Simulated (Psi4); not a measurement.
# H3NO (hydroxylamine): wB97X/def2-TZVPP

Aim: the vertical singlet–triplet gap of H3NO (hydroxylamine) at wB97X/def2-TZVPP, from 2 runs. 

The calculation is run with Psi4 1.11.

1 further run of the same task is left out (set aside as unsound or not needed). Runs told in other sessions of the task aren't counted.

## Step 1: Starting point

H3NO has 5 atoms, charge 0, and is taken as a singlet. SMILES: `NO`. The coordinates come from a PBE0-D4/def2-TZVP relaxation. This is one conformer, not always the lowest.

Bond lengths: N1–O2 1.422 Å, N1–H3 1.016 Å, N1–H4 1.016 Å, O2–H5 0.960 Å. Angles: N1–O2–H5 102.8°, O2–N1–H3 104.5°, O2–N1–H4 104.5°, H3–N1–H4 106.0°.

## Step 2: Energy and gradient at wB97X/def2-TZVPP

Contents of h3no.json:

```json
{
 "schema_name": "qcschema_input",
 "schema_version": 1,
 "molecule": {
  "schema_name": "qcschema_molecule",
  "schema_version": 2,
  "symbols": ["N", "O", "H", "H", "H"],
  "geometry": [-0.31203158, -0.68273915, -0.60692334, 0.68872958, 1.25863319, 0.96009425, -0.30743954, -2.24881188, 0.50412224, -2.15740583, -0.20756752, -0.84321469, 2.08816626, 1.88046647, -0.01405956],
  "molecular_charge": 0,
  "molecular_multiplicity": 1,
  "fix_symmetry": "c1",
  "fix_com": true,
  "fix_orientation": true
 },
 "driver": "gradient",
 "model": {
  "method": "wb97x",
  "basis": "def2-TZVPP"
 },
 "keywords": {
  "puream": true,
  "e_convergence": 1e-09,
  "d_convergence": 1e-08,
  "scf_type": "pk",
  "dft_radial_points": 99,
  "dft_spherical_points": 590
 }
}
```

The run is started by

```sh
$ psi4 --qcschema h3no.json -n 1 --memory 2200MB
```

stdout:

```text
[...]
  Running in c1 symmetry.
[...]
  Nuclear repulsion =   39.593666455499566
[...]
  Multiplicity = 1
[...]
  Nalpha       = 9
  Nbeta        = 9
[...]
    Number of basis functions: 104
[...]
   @RKS iter   1:  -131.62447513131050   -4.59183e-01   5.19131e-03 DIIS/ADIIS
[...]
   @RKS iter  11:  -131.74290918971576   -3.15481e-12   3.36475e-09 DIIS
[...]
    Orbital Energies [Eh]
    ---------------------
    Doubly Occupied:
       1A    -19.217546     2A    -14.427927     3A     -1.188746
       4A     -0.928110     5A     -0.616847     6A     -0.611251
       7A     -0.553321     8A     -0.404198     9A     -0.368857
[...]
  @RKS Final Energy:  -131.74290918971576
   => Energetics <=
    Nuclear Repulsion Energy =             39.5936664554995659
    One-Electron Energy =                -258.2762980148124825
    Two-Electron Energy =                  98.6107578208102638
    DFT Exchange-Correlation Energy =     -11.6710354512131254
    Empirical Dispersion Energy =           0.0000000000000000
    VV10 Nonlocal Energy =                  0.0000000000000000
    Total Energy =                       -131.7429091897157605
[...]
 Multipole Moments:
 ------------------------------------------------------------------------------------
     Multipole            Electronic (a.u.)      Nuclear  (a.u.)        Total (a.u.)
 ------------------------------------------------------------------------------------
 L = 1.  Multiply by 2.5417464519 to convert [e a0] to [Debye]
 Dipole X            :         -3.0640697            2.9489365           -0.1151332
 Dipole Y            :         -4.8866509            4.7139785           -0.1726724
 Dipole Z            :         -3.1808744            3.0791386           -0.1017358
 Magnitude           :                                                    0.2311311
[...]
  -Total Gradient:
     Atom            X                  Y                   Z
    ------   -----------------  -----------------  -----------------
       1        0.002646946686     0.001034797696    -0.002076600472
       2       -0.003254552475    -0.001003602924     0.002921753168
       3        0.000006996024    -0.001415519934     0.001499087038
       4       -0.001941372976     0.000710675401     0.000093752888
       5        0.002560927628     0.000681658383    -0.002444819358
[...]
```

The result, in JSON:

```text
{
 "driver": "gradient",
 "model": {
  "method": "wb97x",
  "basis": "def2-TZVPP"
 },
 "success": true,
 "return_result": [0.002646946685602225, 0.0010347976964275958, -0.002076600472289608, -0.0032545524752104205, -0.0010036029240308927, 0.0029217531682377007, 6.996024424126782e-06, -0.0014155199343816594, 0.0014990870378217835, -0.0019413729764070908, 0.0007106754012381131, 9.375288779001761e-05, 0.002560927628239257, 0.0006816583825939998, -0.0024448193578193445],
 "properties": {
  "calcinfo_nbasis": 104,
  "calcinfo_nmo": 104,
  "calcinfo_nalpha": 9,
  "calcinfo_nbeta": 9,
  "calcinfo_natom": 5,
  "nuclear_repulsion_energy": 39.593666455499566,
  "return_energy": -131.74290918971576,
  "return_gradient": [0.002646946685602225, 0.0010347976964275958, -0.002076600472289608, -0.0032545524752104205, -0.0010036029240308927, 0.0029217531682377007, 6.996024424126782e-06, -0.0014155199343816594, 0.0014990870378217835, -0.0019413729764070908, 0.0007106754012381131, 9.375288779001761e-05, 0.002560927628239257, 0.0006816583825939998, -0.0024448193578193445],
  "scf_one_electron_energy": -258.2762980148125,
  "scf_two_electron_energy": 98.61075782081026,
  "scf_xc_energy": -11.671035451213125,
  "scf_dipole_moment": [-0.1151332496529851, -0.172672376574603, -0.10173577930909028],
  "scf_total_energy": -131.74290918971576,
  "scf_total_gradient": [0.002646946685602225, 0.0010347976964275958, -0.002076600472289608, -0.0032545524752104205, -0.0010036029240308927, 0.0029217531682377007, 6.996024424126782e-06, -0.0014155199343816594, 0.0014990870378217835, -0.0019413729764070908, 0.0007106754012381131, 9.375288779001761e-05, 0.002560927628239257, 0.0006816583825939998, -0.0024448193578193445],
  "scf_iterations": 11
 }
}
```

It took 35 s on 1 thread of Intel Xeon Platinum 8259CL at 2.50GHz (Skylake/Cascade Lake), shared host; peak memory 0.95 GiB.

## Step 3: The triplet: the energy at U-wB97X/def2-TZVPP

Contents of h3no.dat:

```
memory 2200 MB

molecule system {
  0 3
  N
  O 1 R2
  H 1 R3 2 A3
  H 1 R4 3 A4 2 D4
  H 2 R5 1 A5 3 D5

  R2 = 1.422492
  R3 = 1.016107
  A3 = 104.5268
  R4 = 1.016107
  A4 = 105.98182
  D4 = -110.10349
  R5 = 0.960435
  A5 = 102.8036
  D5 = 124.34587
  units angstrom
  symmetry c1
  no_reorient
  no_com
}

set basis def2-TZVPP
set reference uks
set puream true
set e_convergence 1e-09
set d_convergence 1e-08
set scf_type pk
set dft_radial_points 99
set dft_spherical_points 590
set maxiter 100

e, wfn = energy("wb97x", return_wfn=True)
oeprop(wfn, "MAYER_INDICES", "MULLIKEN_CHARGES", "LOWDIN_CHARGES")
print_variables()
```

The run is started by

```sh
$ psi4 -n 1 h3no.dat h3no.out
```

h3no.out, cut to the lines that bear on the results:

```text
[...]
  Running in c1 symmetry.
[...]
  Nuclear repulsion =   39.593667661871486
[...]
  Multiplicity = 3
[...]
  Nalpha       = 10
  Nbeta        = 8
[...]
    Number of basis functions: 104
[...]
   @UKS iter   1:  -131.33938285476501   -1.74091e-01   5.80706e-03 ADIIS/DIIS
[...]
   @UKS iter  20:  -131.48895257888168   -8.98126e-12   5.47872e-09 DIIS
[...]
   @S^2 Observed:                2.007833040E+00
[...]
  @UKS Final Energy:  -131.48895257888168
   => Energetics <=
    Nuclear Repulsion Energy =             39.5936676618714856
    One-Electron Energy =                -257.5294033705918650
    Two-Electron Energy =                  98.0941170141769589
    DFT Exchange-Correlation Energy =     -11.6473338843382415
    Empirical Dispersion Energy =           0.0000000000000000
    VV10 Nonlocal Energy =                  0.0000000000000000
    Total Energy =                       -131.4889525788816798
  UHF NO Occupations:
  HONO-2 :    8  A 1.9983347
  HONO-1 :    9  A 1.0000000
[...]
 Multipole Moments:
 ------------------------------------------------------------------------------------
     Multipole            Electronic (a.u.)      Nuclear  (a.u.)        Total (a.u.)
 ------------------------------------------------------------------------------------
 L = 1.  Multiply by 2.5417464519 to convert [e a0] to [Debye]
 Dipole X            :          0.2899173            0.1226740            0.4125913
 Dipole Y            :          0.1979756            0.0853188            0.2832944
 Dipole Z            :         -0.1566512           -0.9737493           -1.1304005
 Magnitude           :                                                    1.2362413
[...]
  Mulliken Charges: (a.u.)
   Center  Symbol    Alpha    Beta     Spin     Total
       1     N     4.26909  2.93399  1.33511 -0.20308
       2     O     4.12899  3.90662  0.22237 -0.03561
       3     H     0.40332  0.40872 -0.00539  0.18796
       4     H     0.40320  0.40887 -0.00567  0.18794
       5     H     0.79540  0.34181  0.45358 -0.13721
   Total alpha = 10.00000, Total beta =  8.00000, Total charge =  0.00000
  Lowdin Charges: (a.u.)
   Center  Symbol    Alpha    Beta     Spin     Total
       1     N     3.87449  2.82800  1.04648  0.29751
[...]
```

It took 50 s on 1 thread of Intel Xeon Platinum 8259CL at 2.50GHz (Skylake/Cascade Lake), shared host; peak memory 0.95 GiB.

## Step 4: What came out

At wB97X/def2-TZVPP:

| quantity | value |
| --- | --- |
| singlet: total energy | -131.74291 Eh |
| singlet: dipole moment | 0.59 D |
| singlet: HOMO energy | -10.04 eV |
| singlet: LUMO energy | 3.33 eV |
| singlet: HOMO–LUMO gap | 13.37 eV |
| singlet: largest force on an atom | 0.231 eV/Å |
| triplet: total energy | -131.48895 Eh |
| triplet: dipole moment | 3.14 D |
| triplet: HOMO energy (highest over α and β) | -3.37 eV |
| triplet: LUMO energy (lowest over α and β) | -2.54 eV |
| triplet: ⟨S²⟩ | 2.008 |
| vertical energy of the triplet above the singlet | 6.911 eV |

What this shows: At this shape the triplet lies 6.91 eV (159 kcal/mol) above the singlet.
